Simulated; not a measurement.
C₃H₆Cl₂, SMILES `CCC(Cl)Cl` from Hartree–Fock to CCSD(T)

```xyz
11

C    -1.2860   -0.0304   -0.2600
C    -0.0698   -0.0611    0.6440
C     1.2637    0.0583   -0.0597
Cl    1.4183    1.6092   -0.9175
Cl    1.5400   -1.2959   -1.1798
H    -1.2654   -0.8530   -0.9764
H    -1.3393    0.9061   -0.8174
H    -2.1961   -0.1224    0.3350
H    -0.0403   -0.9957    1.2131
H    -0.1137    0.7558    1.3713
H     2.0886    0.0291    0.6474
```

The species carries charge 0 and has multiplicity 1. All single points use the PBE0-D4/def2-TZVP geometry. It is one conformer, not always the lowest. Frozen core, restricted reference. CBS rows extrapolate triple and quadruple zeta; past MP2 they add the triple-zeta difference.

```
     basis      HF (Eh)  MP2 corr.  CCSD corr.       (T)  CCSD(T) total
  def2-SVP  -1035.71741   -0.70171           ?  -0.02125              ?
def2-TZVPP            ?   -0.90653           ?  -0.04137              ?
def2-QZVPP  -1036.19539          ?           –         –              –
 CBS(def2)  -1036.19964   -1.03297    -1.09097     as TZ    -1037.33198
```

Problem. Fill in the withheld values. (Best estimate.)

Solution. The program gave: def2-SVP CCSD corr.: -0.76054; def2-SVP CCSD(T) total: -1036.49920; def2-TZVPP HF (Eh): -1036.16450; def2-TZVPP CCSD corr.: -0.96453; def2-TZVPP CCSD(T) total: -1037.17040; def2-QZVPP MP2 corr.: -0.97916.

Wall times of runs on this molecule (11 atoms): PBE0-D4/def2-SVP single point, 1.2 s; PBE0-D4/def2-TZVPP single point, 3.3 s; PBE0-D4/def2-QZVPP single point, 9 s; PBE0-D4/def2-TZVP relaxation, 20 s; CCSD(T)/def2-TZVPP single point, 2.6 min; PBE0-D4/def2-TZVP vibrational analysis, 2.7 min. They ran on 4 threads of Arm Neoverse V1. The hosts were shared, and the program was a development build.
